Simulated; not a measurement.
Input for the program: R-r2SCAN/def2-TZVPPD on CHN (SMILES C#N) with ghost functions, monomers drawn apart or pushed together. Files ending in .json are basis or fitting sets from the Basis Set Exchange.

Input:
```yaml
crystal:
  periodic: [false, false, false]
  atoms:
    - {symbol: C, position_ang: [-0.15555863, -0.04077354, 0.51888641]}
    - {symbol: N, position_ang: [-0.30974141, 0.43185724, -0.51398959]}
    - {symbol: H, position_ang: [-0.01173314, -0.47752871, 1.48292292]}
basis:
  gaussian:
    orbitals: def2-TZVPPD.json
    ghost_atoms:
      - {symbol: Ge, position_ang: [0.18580004, -0.03005183, 5.62389096]}
      - {symbol: H, position_ang: [-0.46547610, 1.20470734, 4.98531269]}
      - {symbol: H, position_ang: [-0.72933366, -0.60765540, 6.71004619]}
      - {symbol: H, position_ang: [1.55070524, 0.34135969, 6.21582315]}
      - {symbol: H, position_ang: [0.39235352, -1.09681552, 4.53004277]}
hamiltonian:
  xc: {name: r2SCAN}
scf: {lower_state_search: off}
```

Program output:

```
Functional definition: r2SCAN
[...]
these checks for a lower state are left out or cut short: stability, starts, cluster_reference, orbital_swaps, neighbouring_geometries, increment
integrals: 0.10 GiB planned
988 factors; their error is unknown
mean field: 0.75 GiB planned
mean field evaluation 1: about -2537.8019 eV, gradient 4.4e1 eV
mean field evaluation 2: about -2527.6861 eV, gradient 7.7e1 eV
mean field evaluation 4: about -2541.6622 eV, gradient 2.5e0 eV
mean field evaluation 8: about -2541.6740 eV, gradient 3.6e-2 eV
mean field -2541.67401879 eV, -93.4047973818 hartree, gradient 6.7e-6 eV, S^2 0.000000; 0 other end points of the search recorded, 0 dependent functions left out
reference -2541.67402730 eV, -93.4047976947 hartree; 7, 7 occupied and 206, 206 virtual orbitals, 988 factors
Total energy: -2541.67402730 eV, -93.4047976947 hartree
Checks for a lower state left out: stability, starts, cluster_reference, orbital_swaps, neighbouring_geometries, increment
```

The calculation finished and met its thresholds.

Cost: around 4 core-seconds (rough).
